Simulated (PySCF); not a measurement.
Cyanoketene, C3HNO.
SMILES with atom numbers: `[N:1]#[C:2][CH:3]=[C:4]=[O:5]` (hydrogens: H6 on C3)

Cartesian coordinates in Å at the PBE0-D3(BJ)/def2-SVP level; atoms count from 1:
```xyz
6
C3HNO angstrom
N      2.206   -0.767   -0.072
C      1.164   -0.265    0.020
C     -0.101    0.360    0.137
C     -1.230   -0.301   -0.104
O     -2.218   -0.856   -0.308
H     -0.187    1.410    0.432
```

Method: PySCF 2.14.0, density-fitted response routines, TDDFT B3LYP/def2-SVPD, vertical, gas phase, core orbitals frozen in the response.

Ground-to-excited transition dipoles (e·a0, same axes as the geometry; the sign carries no meaning), for the states with f of 0.002 or more among the lowest 10:

```tsv
state	E (eV)	μx	μy	μz
S2	6.145	0.275	0.184	0.065
S4	6.546	1.052	0.062	0.067
S5	6.588	-0.005	-0.038	0.134
S7	6.979	0.851	-0.035	0.030
S9	7.941	-0.005	-0.028	0.100
S10	8.183	0.009	0.054	-0.190
```

What oscillator strength does each state have?

f = (2/3) ΔE |μ|² with ΔE in hartree (27.2114 eV).

| state | \|μ\|² (au) | \|μ\| (D) | f |
| --- | --- | --- | --- |
| S2 | 0.114 | 0.86 | 0.017 |
| S4 | 1.116 | 2.68 | 0.179 |
| S5 | 0.020 | 0.36 | 0.003 |
| S7 | 0.727 | 2.17 | 0.124 |
| S9 | 0.011 | 0.26 | 0.002 |
| S10 | 0.039 | 0.50 | 0.008 |

The point group is Cs. Which irreducible representation does each state belong to?

The ground state is totally symmetric, so the direction of μ fixes the label. Polarised normal to the mirror plane, so A″: S5, S9 and S10. Polarised in the mirror plane, so A′: S2, S4 and S7.

What angle do the transition dipoles of S2 and S7 make?

|cos θ| = |μa·μb| / (|μa| |μb|) = 0.80, so θ ≈ 37° (taken between 0 and 90°, since the signs are arbitrary).

How is the summed strength of these states shared among x, y and z?

(2/3) Σ ΔE μα² gives 0.313 for x, 0.007 for y and 0.014 for z, 0.333 in all.

What peak molar absorption coefficient would the strongest computed level give as a lone Gaussian band 0.4 eV wide at half height?

ε(max) = 2.175×10⁸ f / FWHM, with the width in cm⁻¹. S4: 2.175×10⁸ × 0.1789 / 3226 ≈ 12000 L mol⁻¹ cm⁻¹.

All these states lie below the vertical ionisation energy of 10.26 eV (ΔSCF).

Timing: the TDDFT B3LYP/def2-SVPD run behind this (6 atoms in its input) needed 14 s on one thread (processor not recorded).
